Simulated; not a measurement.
Consider the substitution at a C–F bond: `NC(N)(F)S` + NH₃ → `NC(N)(N)S` + H–F.

Program: an electronic-structure code. Geometries: PBE0-D4/def2-TZVP. ΔE: electronic, gas phase. CCSD(T)/CBS is the MP2 limit (def2-TZVPP, def2-QZVPP) plus CCSD(T) − MP2 in def2-TZVPP, frozen cores. This one scheme is used for every species. DFT in def2-TZVPP. B3LYP here is the variant with VWN-RPA as its local correlation; programs differ in this. Each species was taken in one conformer, which may not be the lowest.

`NC(N)(F)S`:

Cartesian coordinates in Å:
```
N 1.206 0.430 -0.005
C -0.009 -0.278 -0.024
N -1.068 0.541 -0.454
F 0.100 -1.432 -0.859
S -0.366 -1.043 1.593
H 1.409 0.851 -0.904
H 1.968 -0.175 0.268
H -0.875 0.961 -1.356
H -1.929 0.015 -0.501
H -0.436 0.130 2.240
```

NH₃:

Cartesian coordinates in Å:
```
N -0.020 -0.209 -0.188
H 0.396 0.621 -0.592
H -0.927 0.060 0.174
H 0.551 -0.472 0.606
```

`NC(N)(N)S`:

Z-matrix (Å, degrees):
```
C
N 1 1.445
N 1 1.445 2 119.5
N 1 1.427 2 106.2 3 119.9
S 1 1.869 2 102.5 3 -117.7
H 2 1.013 1 109.3 3 -66.4
H 2 1.011 1 111.3 3 55.1
H 3 1.011 1 110.8 2 -58.6
H 3 1.014 1 109.2 2 62.1
H 4 1.011 1 110.3 2 56.7
H 4 1.011 1 110.4 2 177.8
H 5 1.342 1 95.0 2 164.9
```

H–F:

```xyz
2

F     0.234    0.259    0.300
H    -0.234   -0.259   -0.300
```

```json
{"level": "B3LYP-D4", "ΔE (kJ/mol)": "10.2", "difference from CCSD(T)/CBS": "14.3"}
{"level": "BHLYP-D4", "ΔE (kJ/mol)": "9.5", "difference from CCSD(T)/CBS": "13.6"}
{"level": "ωB97M-V", "ΔE (kJ/mol)": "10.4", "difference from CCSD(T)/CBS": "14.5"}
{"level": "BLYP", "ΔE (kJ/mol)": "23.4", "difference from CCSD(T)/CBS": "27.5"}
{"level": "r2SCANh", "ΔE (kJ/mol)": "12.3", "difference from CCSD(T)/CBS": "16.4"}
{"level": "BHLYP", "ΔE (kJ/mol)": "15.4", "difference from CCSD(T)/CBS": "19.5"}
{"level": "HF/def2-SVP", "ΔE (kJ/mol)": "19.6", "difference from CCSD(T)/CBS": "23.7"}
{"level": "MP2/def2-SVP", "ΔE (kJ/mol)": "-2.4", "difference from CCSD(T)/CBS": "1.7"}
{"level": "CCSD/def2-TZVPP", "ΔE (kJ/mol)": "0.5", "difference from CCSD(T)/CBS": "4.6"}
{"level": "HF/CBS(def2)", "ΔE (kJ/mol)": "17.8", "difference from CCSD(T)/CBS": "21.9"}
{"level": "CCSD(T)/CBS", "ΔE (kJ/mol)": "-4.1", "difference from CCSD(T)/CBS": "0"}
```

Largest T1 diagnostic among the species: 0.011.

The D4 term adds −8.3 kJ/mol with B3LYP and −4.4 kJ/mol with PBE0; it sums over pairs of atoms, weighted by their polarisabilities, and B3LYP, whose exchange is more repulsive, gets the larger term. From r2SCAN to r2SCAN0 (25 % exact exchange), in def2-TZVPP and without D4, ΔE moves by −4.9 kJ/mol. In def2-TZVPP, CCSD(T) changes the Hartree–Fock value by −19.9 kJ/mol (the triples alone add −2.0 kJ/mol) and MP2 changes it by −28.2 kJ/mol.

CCSD(T)/CBS has its own doubt, a few kJ/mol and more with outer-core shells, so smaller differences from it don't rank the levels.

Wall times of runs on species here (2 to 12 atoms): PBE0-D4/def2-TZVPP single point (4 runs), 0.15 to 5.5 s each on 2 to 4 threads; CCSD(T)/def2-SVP single point (4 runs), 0.15 to 10 s each on 2 to 4 threads; B97M-V/def2-TZVPP single point (4 runs), 0.45 to 15 s each on 2 to 4 threads; CCSD(T)/def2-QZVPP single point (2 runs), 0.75 to 10 s each on 2 threads; CCSD(T)/def2-TZVPP single point (4 runs), 0.25 s to 5.6 min each on 2 to 4 threads; PBE0-D4/def2-TZVP vibrational analysis (4 runs), 1.2 s to 4.5 min each on 2 to 4 threads. They ran on various AMD EPYC, Arm Neoverse and Intel Xeon processors (where recorded). Some hosts were shared, and the program was a development build.
